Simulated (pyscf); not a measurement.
A first-order saddle from PySCF, ωB97X-D3(BJ)/def2-SVP:

```
O
C 1 1.5985
O 2 1.2406 1 101.22
F 2 1.3422 3 120.17 1 112.72
F 2 1.3473 3 120.10 1 -111.97
Si 1 1.7277 2 130.10 3 -173.35
H 6 1.4796 1 104.67 2 -13.21
H 6 1.4812 7 112.33 1 116.13
H 6 1.4821 7 112.26 8 126.99
Si 1 1.8074 2 97.11 3 -1.31
H 10 1.4788 1 115.83 2 74.65
H 10 1.4793 11 119.12 3 83.45
H 10 1.5100 11 104.34 3 -161.22
```
Charge 0, spin multiplicity 1.

Surface: singlet, charge 0. Lowest wavenumbers (cm⁻¹): 276i, 38, 81, 100, 130.

Name the species on either side of this saddle.

F–C(F)(O–SiH₃)–O–SiH₃ ⇌ disiloxane (H₃Si–O–SiH₃) + O=C(F)–F, an elimination read from left to right: O–Si, C–O broken and O–Si formed. At ωB97M-D3(BJ)/def2-TZVP it lies +27.9 kcal/mol from the left side (each side as separated species at their lowest minima found). F–C(F)(O–SiH₃)–O–SiH₃ lies 35.2 kcal/mol over its isomer F–CH(F)–O–SiH₂–O–SiH₃ (electronic energy, ωB97M-D3(BJ)). This is the saddle that the search found; another between the same sides may lie lower.
